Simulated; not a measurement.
Input (CCSD(T)/aug-cc-pVDZ):

Input:
```yaml
crystal:
  periodic: [false, false, false]
  atoms:
    - {symbol: C, position_ang: [-0.04887922, 0.02816407, 0.01029449]}
    - {symbol: O, position_ang: [0.09072173, 1.27310310, -0.27738523]}
    - {symbol: O, position_ang: [-1.23147366, -0.37305957, 0.26682771]}
    - {symbol: H, position_ang: [-1.91131900, 0.32935391, 0.20573748]}
    - {symbol: C, position_ang: [1.05439472, -0.94695257, 0.03698835]}
    - {symbol: H, position_ang: [1.93332978, -0.51883307, 0.52200439]}
    - {symbol: H, position_ang: [0.74223535, -1.85924173, 0.53822897]}
    - {symbol: H, position_ang: [1.32196362, -1.18489202, -0.99951600]}
    - {symbol: H, position_ang: [1.00671254, 1.54599575, -0.46569164]}
basis:
  gaussian:
    orbitals: aug-cc-pVDZ
total_charge: 1
magnetization: {spin_polarized: false}
correlation: {method: ccsd_t, electrons: outside_noble_gas}
output: {forces: true}
```

End of the output:

```
mean field evaluation 16: about -6208.8006 eV, gradient 2.1e-1 eV
mean field -6208.80225166 eV, -228.1692742714 hartree, gradient 2.6e-6 eV, S^2 0.000000; 0 other end points of the search recorded, 0 dependent functions left out
4 core orbitals not correlated
reference -6208.80225166 eV, -228.1692742714 hartree; 12, 12 occupied and 121, 121 virtual orbitals, 1333 factors
densities: 1.87 GiB planned
second order -17.94034930 eV of doubles, -0.00000000 eV of singles
coupled cluster: 1.00 GiB planned
cycle   1  -18.17672921 eV  change   -2.4e-1 eV  update   1.0e-1
cycle   2  -18.63111946 eV  change   -4.5e-1 eV  update   2.9e-2
cycle   3  -18.75310912 eV  change   -1.2e-1 eV  update   1.7e-2
cycle   4  -18.74407106 eV  change    9.0e-3 eV  update   4.3e-3
cycle   5  -18.74242595 eV  change    1.6e-3 eV  update   1.6e-3
cycle   6  -18.74284261 eV  change   -4.2e-4 eV  update   4.4e-4
cycle   7  -18.74258137 eV  change    2.6e-4 eV  update   1.7e-4
cycle   8  -18.74252473 eV  change    5.7e-5 eV  update   5.8e-5
cycle   9  -18.74256502 eV  change   -4.0e-5 eV  update   2.0e-5
cycle  10  -18.74256518 eV  change   -1.5e-7 eV  update   7.3e-6
perturbative correction -0.61515309 eV, -0.0226064591 hartree
the calculation of the forces begins
Total energy: -6228.15996993 eV, -228.8806572965 hartree
Atom 0 at    -0.048879     0.028164     0.010294 Å, force     0.298235    -0.001317    -0.007679 eV/Å
Atom 1 at     0.090722     1.273103    -0.277385 Å, force    -0.114926     0.882603    -0.179933 eV/Å
Atom 2 at    -1.231474    -0.373060     0.266828 Å, force    -0.766677    -0.510692     0.223269 eV/Å
Atom 3 at    -1.911319     0.329354     0.205737 Å, force     0.005848     0.136093    -0.037107 eV/Å
Atom 4 at     1.054395    -0.946953     0.036988 Å, force     0.227341    -0.211110    -0.051870 eV/Å
Atom 5 at     1.933330    -0.518833     0.522004 Å, force     0.318328     0.201962     0.219113 eV/Å
Atom 6 at     0.742235    -1.859242     0.538229 Å, force    -0.158801    -0.364039     0.227131 eV/Å
Atom 7 at     1.321964    -1.184892    -0.999516 Å, force     0.061265    -0.063153    -0.389463 eV/Å
Atom 8 at     1.006713     1.545996    -0.465692 Å, force     0.129388    -0.070347    -0.003461 eV/Å
Dipole moment:     0.244495     0.192326    -0.091335 e Å
```
